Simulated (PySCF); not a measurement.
Isomers of C4H5N, one conformer each; single-point electronic energies without zero-point terms and without any empirical dispersion term.

All values: wB97X-D/pcSseg-2 (PySCF, non-relativistic), each on one gas-phase PBE0-D3(BJ)/def2-TZVP geometry that isn't relaxed in the solvent. The solvent is an IEF-PCM continuum (van der Waals radii × 1.2). Only the electrostatic response of the medium enters.

```json
{"isomer": "`c1cc[nH]c1`", "relative energy, gas (kJ/mol)": "0.0", "dipole (D)": "1.96"}
{"isomer": "`C/C=C\\C#N`", "relative energy, gas (kJ/mol)": "63.1", "dipole (D)": "4.37"}
{"isomer": "`C/C=C/C#N`", "relative energy, gas (kJ/mol)": "64.1", "dipole (D)": "4.87"}
{"isomer": "`C=CCC#N`", "relative energy, gas (kJ/mol)": "84.9", "dipole (D)": "4.05"}
{"isomer": "`N#CC1CC1`", "relative energy, gas (kJ/mol)": "93.5", "dipole (D)": "4.42"}
{"isomer": "`[C-]#[N+]CC=C`", "relative energy, gas (kJ/mol)": "175.3", "dipole (D)": "3.91"}
{"isomer": "`[C-]#[N+]C1CC1`", "relative energy, gas (kJ/mol)": "186.5", "dipole (D)": "4.06"}
```

Task: How do the relative energies look in chloroform (ε = 4.711)?

Result: 
| isomer | relative energy, solvent (kJ/mol) | E(solvent) − E(gas) (kJ/mol) | dipole in solvent (D) |
| --- | --- | --- | --- |
| `c1cc[nH]c1` | 0.0 | -16.6 | 2.47 |
| `C/C=C\C#N` | 60.2 | -19.5 | 5.43 |
| `C/C=C/C#N` | 59.7 | -21.0 | 5.98 |
| `C=CCC#N` | 79.6 | -21.9 | 4.86 |
| `N#CC1CC1` | 88.7 | -21.3 | 5.36 |
| `[C-]#[N+]CC=C` | 173.7 | -18.2 | 4.64 |
| `[C-]#[N+]C1CC1` | 186.3 | -16.8 | 4.86 |

The lowest stays, but the order above it changes. Conformers: `[CH2:1]=[CH:2][CH2:3][C:4]#[N:5]` with C1–C2–C3–C4 -124°; `[C-:1]#[N+:2][CH2:3][CH:4]=[CH2:5]` with N2–C3–C4–C5 127°. `C=CCC#N` gains most from the continuum, while `C/C=C/C#N` has the largest gas-phase dipole. The gains span 5.3 kJ/mol, the gas-phase energies 186.5 kJ/mol.

Run times: 14 timed runs behind this (wB97X-D/pcSseg-2 NMR shielding; inputs of 10 atoms) took 19 to 49 s of wall time each (median 28 s), on 1 to 2 threads of various AMD EPYC, Arm Neoverse and Intel Xeon processors. The hosts were shared with other jobs.
